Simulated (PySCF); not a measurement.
# C₄H₇FS: runs on many settings, part 2 of 2

PySCF 2.14.0. Atoms count from 0.

## (5) Shielding tensors: KT3/6-311+G(2d,p)

What the job is given:

```
{"job": {"kind": "nmr", "xc": "KT3", "basis": "6-311+G(2d,p)", "pop": true, "scf": {"diis": false, "max_cycle": 68}}, "charge": -1, "multiplicity": 1}
C      1.386802    -0.474019     0.078103
C      0.020600     0.070958     0.456352
C     -1.170250    -0.824489     0.090117
S     -2.115617     0.582538    -0.608177
C     -0.448034     1.289204    -0.357301
F      0.228484     1.455709    -1.529277
H      2.161622     0.249642     0.320215
H      1.581694    -1.393476     0.624926
H      1.432226    -0.681863    -0.988359
H     -0.001072     0.323011     1.519719
H     -1.682771    -1.304667     0.919311
H     -0.945858    -1.552101    -0.687488
H     -0.452215     2.260041     0.144132
```

Method: KT3/6-311+G(2d,p).

Standard output:

```text
RuntimeError: Electron number 57 and spin 0 are not consistent
Note mol.spin = 2S = Nalpha - Nbeta, not 2S+1
```

Wall time 0.09 s (1 thread of Intel Xeon at 2.50GHz, shared host).

**What went wrong.** Charge and multiplicity don't fit the number of electrons: an even count needs an odd multiplicity, and the reverse. Cure: mend the charge or the multiplicity.

## (6) Indirect couplings: B97-2/STO-3G

The job, as its differences from that of step 5:

```diff
@@ -1,2 +1,2 @@
-{"job": {"kind": "nmr", "xc": "KT3", "basis": "6-311+G(2d,p)", "pop": true, "scf": {"diis": false, "max_cycle": 68}}, "charge": -1, "multiplicity": 1}
+{"job": {"kind": "j", "xc": "B97-2", "basis": "STO-3G"}, "charge": 0, "multiplicity": 1}
 C      1.386802    -0.474019     0.078103
```

Method: B97-2/STO-3G indirect spin-spin coupling, non-relativistic, gas phase.

Standard output:

```text
coarse grid: 11400 points
cycle   1  E = -646.9287431986  dE =  5.275e-01  |g| = 4.410e-01  |ddm| = 4.570e+00
cycle   2  E = -646.9154789400  dE =  1.326e-02  |g| = 5.355e-01  |ddm| = 1.384e+00
cycle   3  E = -647.0028860393  dE = -8.741e-02  |g| = 2.572e-02  |ddm| = 7.095e-01
cycle   4  E = -647.0031368764  dE = -2.508e-04  |g| = 6.785e-03  |ddm| = 5.401e-02
cycle   5  E = -647.0031502862  dE = -1.341e-05  |g| = 2.081e-03  |ddm| = 1.220e-02
cycle   6  E = -647.0031519039  dE = -1.618e-06  |g| = 2.325e-04  |ddm| = 3.788e-03
final grid: 105792 points
cycle   7  E = -646.9735984958  dE = -6.096e-06  |g| = 4.894e-03  |ddm| = 1.558e-02
cycle   8  E = -646.9735961732  dE =  2.323e-06  |g| = 5.610e-03  |ddm| = 1.427e-02
cycle   9  E = -646.9736062032  dE = -1.003e-05  |g| = 2.770e-04  |ddm| = 7.677e-03
cycle  10  E = -646.9736062330  dE = -2.978e-08  |g| = 3.158e-05  |ddm| = 5.356e-04
cycle  11  E = -646.9736062333  dE = -3.812e-10  |g| = 1.030e-05  |ddm| = 7.046e-05
converged SCF energy = -646.9736062333

Indirect spin-spin couplings (Hz)
  i      j    bonds     total        FC       PSO       DSO        SD
  0 C    1 C    1     23.923    24.464    -0.786     0.245         -
  0 C    2 C    2     -1.230    -1.218    -0.034     0.022         -
  0 C    3 S    3     -0.156    -0.144     0.006    -0.018         -
  0 C    4 C    2     -1.625    -1.655    -0.009     0.040         -
  0 C    5 F    3      0.325     0.151    -0.040     0.147     0.067
  0 C    6 H    1     96.730    96.036    -0.118     0.812         -
  0 C    7 H    1     97.942    97.275    -0.124     0.791         -
  0 C    8 H    1     98.752    98.015    -0.132     0.870         -
  0 C    9 H    2     -3.833    -3.701    -0.032    -0.100         -
  0 C   10 H    3      0.537     0.734     0.041    -0.238         -
  0 C   11 H    3      1.964     1.811    -0.016     0.168         -
  0 C   12 H    3      0.113     0.305     0.051    -0.243         -
  1 C    2 C    1     24.128    23.816     0.026     0.285         -
  1 C    3 S    2      0.773     1.032    -0.272     0.014         -
  1 C    4 C    1     23.482    23.207    -0.070     0.345         -
  1 C    5 F    2     10.803     6.546     2.565     0.140     1.553
  1 C    6 H    2     -3.897    -3.874    -0.023    -0.000         -
  1 C    7 H    2     -3.840    -3.817    -0.015    -0.007         -
  1 C    8 H    2     -4.125    -4.114    -0.040     0.029         -
  1 C    9 H    1    101.061   100.102    -0.335     1.294         -
  1 C   10 H    2     -3.456    -3.494     0.091    -0.052         -
  1 C   11 H    2     -3.425    -3.542     0.110     0.007         -
  1 C   12 H    2     -1.404    -1.470     0.078    -0.012         -
  2 C    3 S    1     -6.129    -7.374     1.197     0.048         -
  2 C    4 C    2     -3.463    -3.392    -0.168     0.098         -
  2 C    5 F    3     -0.686    -1.033     0.626    -0.090    -0.189
  2 C    6 H    3      5.494     5.774     0.097    -0.377         -
  2 C    7 H    3      1.423     1.355    -0.005     0.072         -
  2 C    8 H    3      0.994     0.889    -0.006     0.111         -
  2 C    9 H    2     -4.081    -4.166     0.081     0.005         -
  2 C   10 H    1    106.005   105.469    -0.532     1.069         -
  2 C   11 H    1    105.552   104.970    -0.539     1.122         -
  2 C   12 H    3      3.189     3.555     0.027    -0.393         -
  3 S    4 C    1     -8.439    -7.861    -0.641     0.062         -
  3 S    5 F    2     25.647    -0.226    18.543     0.006     7.324
  3 S    9 H    3     -0.207    -0.080    -0.077    -0.049         -
  3 S   10 H    2      1.530     1.124     0.444    -0.038         -
  3 S   11 H    2      1.182     0.816     0.389    -0.024         -
  3 S   12 H    2      1.535     1.486     0.076    -0.028         -
  4 C    5 F    1   -239.523  -221.831   -21.741     1.420     2.629
  4 C    6 H    3      1.210     1.117    -0.003     0.096         -
  4 C    7 H    3      4.689     4.909     0.114    -0.333         -
  4 C    8 H    3      1.071     1.000    -0.032     0.103         -
  4 C    9 H    2     -3.485    -3.804     0.133     0.186         -
  4 C   10 H    3      4.319     4.613     0.022    -0.316         -
  4 C   11 H    3      0.426     0.580    -0.045    -0.110         -
  4 C   12 H    1    113.163   112.189    -0.546     1.521         -
  5 F    6 H    4      0.368     0.128     0.003     0.360    -0.122
  5 F    7 H    4      0.438     1.181     0.551    -1.219    -0.076
  5 F    8 H    4     -0.462    -0.659    -1.276     1.325     0.148
  5 F    9 H    3     -0.280    -1.147     2.425    -1.447    -0.111
  5 F   10 H    4      1.193     1.380     1.582    -1.646    -0.124
  5 F   11 H    4      1.143     0.252     1.185    -0.072    -0.223
  5 F   12 H    2     25.312    22.095     5.983    -0.154    -2.612
  6 H    7 H    2    -13.621   -11.775     0.574    -2.419         -
  6 H    8 H    2    -13.190   -11.583     0.530    -2.137         -
  6 H    9 H    3      2.146     2.252    -0.000    -0.106         -
  6 H   10 H    4     -1.142     0.046     0.350    -1.538         -
  6 H   11 H    4     -1.692    -0.589     0.339    -1.441         -
  7 H    8 H    2    -13.081   -11.358     0.541    -2.264         -
  7 H    9 H    3      1.921     2.162     0.038    -0.279         -
  7 H   10 H    4     -0.199    -0.119     0.006    -0.087         -
  7 H   11 H    4      0.187    -0.215    -0.108     0.510         -
  7 H   12 H    4     -1.224    -0.010     0.366    -1.580         -
  8 H    9 H    3      8.722    10.754     0.558    -2.590         -
  8 H   10 H    4     -1.214    -0.199     0.273    -1.287         -
  8 H   11 H    4      1.287    -0.050    -0.332     1.669         -
  8 H   12 H    4     -1.391    -0.164     0.286    -1.513         -
  9 H   10 H    3      5.440     5.063    -0.130     0.506         -
  9 H   11 H    3      4.716     6.509     0.502    -2.294         -
  9 H   12 H    3      4.196     3.602    -0.128     0.722         -
 10 H   11 H    2     -9.192    -7.705     0.491    -1.978         -
 10 H   12 H    4     -0.382     0.865     0.268    -1.515         -
 11 H   12 H    4     -1.638     0.209     0.392    -2.239         -
```

It took 11 s on 1 thread of Intel Xeon at 2.50GHz, shared host; peak memory 0.39 GiB.

The basis is not made for couplings: without tight functions at the nuclei these values are rough.

Couplings of 1 Hz or more, nine at most for each number of bonds, with means over like pairs (isotopes 13C, 19F, 1H, 33S):

| pair | bonds | J (Hz) | Fermi contact (Hz) | dihedral (°) |
| --- | --- | --- | --- | --- |
| C4–F5 | 1 | -239.5 | -221.8 | – |
| C4–H12 | 1 | 113.2 | 112.2 | – |
| C2–H10 | 1 | 106.0 | 105.5 | – |
| C2–H11 | 1 | 105.6 | 105.0 | – |
| C1–H9 | 1 | 101.1 | 100.1 | – |
| C0–H6 | 1 | 97.8 | 97.1 | – |
| C1–C2 | 1 | 24.1 | 23.8 | – |
| C0–C1 | 1 | 23.9 | 24.5 | – |
| C1–C4 | 1 | 23.5 | 23.2 | – |
| S3–F5 | 2 | 25.6 | -0.2 | – |
| F5–H12 | 2 | 25.3 | 22.1 | – |
| H6–H7 | 2 | -13.3 | -11.6 | – |
| C1–F5 | 2 | 10.8 | 6.5 | – |
| H10–H11 | 2 | -9.2 | -7.7 | – |
| C2–H9 | 2 | -4.1 | -4.2 | – |
| C1–H6 | 2 | -4.0 | -3.9 | – |
| C0–H9 | 2 | -3.8 | -3.7 | – |
| C4–H9 | 2 | -3.5 | -3.8 | – |
| H9–H10 | 3 | 5.4 | 5.1 | -17 |
| H9–H11 | 3 | 4.7 | 6.5 | -146 |
| C4–H10 | 3 | 4.3 | 4.6 | – |
| H6–H9 | 3 | 4.3 | 5.1 | – |
| H9–H12 | 3 | 4.2 | 3.6 | 17 |
| C2–H12 | 3 | 3.2 | 3.6 | – |
| C2–H6 | 3 | 2.6 | 2.7 | – |
| C4–H6 | 3 | 2.3 | 2.3 | – |
| C0–H11 | 3 | 2.0 | 1.8 | -20 |
| H11–H12 | 4 | -1.6 | 0.2 | – |
| F5–H10 | 4 | 1.2 | 1.4 | – |
| F5–H11 | 4 | 1.1 | 0.3 | – |

The spin-dipole term was solved for some atoms only; pairs without it lack that part.

The response was solved for the nuclei of C, F, H alone, so couplings that need other nuclei can be missing.

Quadrupole couplings from the field gradients of the same density:

| atom | isotope | eQq/h (MHz) | η |
| --- | --- | --- | --- |
| S3 | 33S | 67.4 | 0.27 |

Shifts (PBE0/pcSseg-1, scaled to CDCl3) and these couplings together give the proton spectrum at 600 MHz below.

1H NMR δ 5.74 (m, 1H), 3.30 (m, 1H), 3.18 (m, 1H), 2.95 (m, 1H), 1.20 (d, J = 4.3 Hz, 3H).

## (7) Summary of results

This closing draws on all 2 parts.

| quantity | value |
| --- | --- |
| 13C shifts against TMS (PBE0/pcSseg-1) | 103.9, 43.9, 35.4, 17.4 ppm |
| 1H shifts against TMS (PBE0/pcSseg-1, means over atoms taken as alike) | 5.98, 3.39, 3.27, 3.02, 1.16 ppm |
| 33S shifts against CS2 (PBE0/pcSseg-1) | 61 ppm |
| 19F shifts against CFCl3 (PBE0/pcSseg-1) | -186.3 ppm |
| lowest singlet (PBE0/def2-SVPD) | 4.97 eV (249 nm), f = 0.001 |
| brightest single state of those computed | state 4, 6.89 eV, f = 0.029 |
| lowest triplet | 4.46 eV |
| largest coupling of the table (B97-2/STO-3G) | 1J(C,F) C4–F5, -239.5 Hz |
| property runs in this session | 5, of which 1 failed and 2 gave unsound results |

In words: Single values in the summary come from the first run of each kind that ended normally (PBE0/pcSseg-1; PBE0/def2-SVPD; B97-2/STO-3G), which need not be the best level. A minimal basis gives no usable values, so read them as a test of settings alone. C4 (sp3 CH bonded to F and S) lies farthest downfield among carbon, at 103.9 ppm; deshielded by the electronegative neighbour. The most deshielded hydrogen is H12 (hydrogen on an sp3 CH bonded to F and S), at 5.98 ppm: its carbon carries F, hence the downfield position. At PBE0/pcSseg-1: The widest tensor belongs to S3: span 635 ppm, with a paramagnetic part of -611 ppm. The lowest singlet, at 4.97 eV, is HOMO→LUMO 0.98 and is weak; of the 6 states computed, the strongest absorption comes from state 4 at 6.89 eV. The lowest triplet lies 0.52 eV below the lowest singlet (triplets in Tamm-Dancoff, singlets in full TDDFT). Of the pairs tabulated at B97-2/STO-3G, C4–F5 couples most strongly (-239.5 Hz; Fermi contact -221.8 Hz). Couplings across rotatable bonds belong to this one conformer; where others are populated, the observed values are averages. Couplings from bases without tight functions are rough.
